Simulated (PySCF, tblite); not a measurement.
Isomers of C4H9O (doublet state), one GFN2-xTB conformer each. Single-point energies are computed at B3LYP/pcH-1 (PySCF, gas phase, no added dispersion term), electronic only. GFN2-xTB treats the open shell by occupation alone, and not every SCF solution was tested for stability.

| SMILES | GFN2-xTB relative energy (kJ/mol) |
| --- | --- |
| C[CH]CCO | 0.0 |
| CC[CH]CO | 6.1 |
| [CH2][C@@H](C)OC | 28.9 |

Conformers: `[CH3:1][CH:2][CH2:3][CH2:4][OH:5]` (doublet state) with C1–C2–C3–C4 -101°, C2–C3–C4–O5 66°, C3–C4–O5–H -54°; `[CH3:1][CH2:2][CH:3][CH2:4][OH:5]` (doublet state) with C1–C2–C3–C4 123°, C2–C3–C4–O5 -29°, C3–C4–O5–H -50°; `[CH2:1][C@@H:2]([CH3:3])[O:4][CH3:5]` (doublet state) with H–C1–C2–C3 -94° and 75°, C1–C2–O4–C5 70°.

What does B3LYP/pcH-1 give for the same structures?

```csv
SMILES,B3LYP/pcH-1 E (Eh),B3LYP/pcH-1 (kJ/mol),GFN2-xTB (kJ/mol),point group
C[CH]CCO,-233.02561,0.0,0.0,C1
CC[CH]CO,-233.02477,2.2,6.1,C1
[CH2][C@@H](C)OC,-233.01152,37.0,28.9,C1
```

Both levels put the same isomer lowest; measured from each level's own lowest isomer, the values differ by up to 8.1 kJ/mol ([CH2][C@@H](C)OC: 28.9 against 37.0). As drawn, the lowest has an O–H bond, which the highest lacks. Neighbours under 21 kJ/mol apart (C[CH]CCO and CC[CH]CO) can change places with a better method, another conformer or zero-point energy.

What happens when harmonic zero-point energies from GFN2-xTB frequencies are added?

```json
{"SMILES": "C[CH]CCO", "ZPE (kJ/mol)": "313.3", "electronic (kJ/mol)": "0.0", "with ZPE (kJ/mol)": "0.0"}
{"SMILES": "CC[CH]CO", "ZPE (kJ/mol)": "313.3", "electronic (kJ/mol)": "2.2", "with ZPE (kJ/mol)": "2.1"}
{"SMILES": "[CH2][C@@H](C)OC", "ZPE (kJ/mol)": "309.6", "electronic (kJ/mol)": "37.0", "with ZPE (kJ/mol)": "33.3"}
```

The zero-point energies span 3.7 kJ/mol. The order is unchanged.

Wall-clock times with 14 atoms in the input: PySCF (3 runs), 25 to 32 s each. They ran on one thread of Arm Neoverse V1 or Arm Neoverse V2. The hosts were shared with other jobs, which can slow a run.
